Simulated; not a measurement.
C4H5, charge +1, singlet, at a GFN2-xTB geometry of the parent state (a state made from the parent by changing its charge); B3LYP/def2-SV(P).

Here is a job for the program.
Input:
```yaml
crystal:
  periodic: [false, false, false]
  atoms:
    - {symbol: C, position_ang: [-0.00335947, -0.71313637, 0.73014498]}
    - {symbol: C, position_ang: [0.05807930, 0.67991703, 0.79159473]}
    - {symbol: C, position_ang: [-0.05867858, -0.80712934, -0.66134835]}
    - {symbol: C, position_ang: [0.00338121, 0.71775244, -0.73487114]}
    - {symbol: H, position_ang: [-0.00697050, -1.47967539, 1.51496629]}
    - {symbol: H, position_ang: [-0.48704778, 1.36116449, 1.45853372]}
    - {symbol: H, position_ang: [0.48642934, -1.49244489, -1.32412223]}
    - {symbol: H, position_ang: [0.89376966, 1.13784104, -1.23176299]}
    - {symbol: H, position_ang: [-0.88271553, 1.20869220, -1.17073608]}
basis:
  gaussian:
    orbitals: def2-SV_P_.json
hamiltonian:
  xc: b3lyp
total_charge: 1
```
The basis file holds def2-SV(P) in the JSON format of the Basis Set Exchange.

Question: Predict the main parts of the log of this run.

Answer: 
```
Functional definition: B3LYP
748 factors; integrals over basis functions are off by at most 8.5e-4 eV
mean field evaluation 1: about -4204.5391 eV, gradient 6.1e1 eV
mean field evaluation 2: about -4201.7727 eV, gradient 7.0e1 eV
mean field evaluation 4: about -4214.1447 eV, gradient 3.4e0 eV
mean field evaluation 8: about -4214.1620 eV, gradient 1.7e-1 eV
mean field evaluation 16: about -4214.1621 eV, gradient 8.4e-6 eV
mean field -4214.16209516 eV, -154.8676005355 hartree, gradient 8.2e-6 eV, S^2 0.000000; 0 other end points of the search recorded, 0 dependent functions left out
reference -4214.16229546 eV, -154.8676078963 hartree; 14, 14 occupied and 52, 52 virtual orbitals, 748 factors
Total energy: -4214.16229546 eV, -154.8676078963 hartree
```
